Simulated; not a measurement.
Input file:

```yaml
crystal:
  periodic: [false, false, false]
  atoms:
    - {symbol: Si, position_ang: [0.000000, 0.000000, 1.985203]}
    - {symbol: Al, position_ang: [0.000000, 0.000000, -0.368601]}
    - {symbol: H, position_ang: [0.000000, 0.000000, -1.616601]}
basis:
  gaussian: {orbitals: STO-3G}
hamiltonian: {pseudopotentials: {relativity: none}}
correlation: {active_space: {window: {electrons: 4, orbitals: 7}}}
output: {forces: true}
```

```sh
$ dft run in.yaml --threads 1 --pin off --events-out ev --progress --plain --max-ram 2393MiB
```

Output:

```
197 factors; integrals over basis functions are off by at most 8.7e-5 eV
mean field evaluation 1: about -14282.5559 eV, gradient 1.5e1 eV
mean field evaluation 2: about -14282.5591 eV, gradient 1.5e1 eV
mean field evaluation 4: about -14283.7145 eV, gradient 1.1e0 eV
mean field evaluation 8: about -14283.7205 eV, gradient 1.4e-6 eV
mean field evaluation 16: about -14283.7230 eV, gradient 1.5e-3 eV
mean field evaluation 32: about -14275.5606 eV, gradient 7.3e-2 eV
mean field evaluation 64: about -14275.5579 eV, gradient 2.5e-6 eV
mean field -14283.72053418 eV, -524.9170477776 hartree, gradient 2.9e-6 eV, S^2 0.000000; 6 other end points of the search recorded, 0 dependent functions left out
reference -14283.72053418 eV, -524.9170477776 hartree; 14, 14 occupied and 5, 5 virtual orbitals, 197 factors
state -14285.69774052 eV, -524.9897087704 hartree
the calculation of the forces begins
Total energy: -14285.69774052 eV, -524.9897087704 hartree
Atom 0 at     0.000000     0.000000     1.985203 Å, force     0.000000    -0.000000    -2.395672 eV/Å
Atom 1 at     0.000000     0.000000    -0.368601 Å, force     0.000000    -0.000000    11.829384 eV/Å
Atom 2 at     0.000000     0.000000    -1.616601 Å, force     0.000000     0.000000    -9.433712 eV/Å
Dipole moment:     0.000000     0.000000    -0.297793 e Å
```

Natural occupations: 1.9311 0.9398 0.9398 0.0665 0.0665 0.0557 0.0007.

Forces (eV/Å):
```
Si   0.000  0.000 -2.396
Al   0.000  0.000 11.829
H    0.000  0.000 -9.434
```

Ran on 1 thread of Arm Neoverse V2, shared host: 0.24 s wall, 0.07 GiB peak host memory.
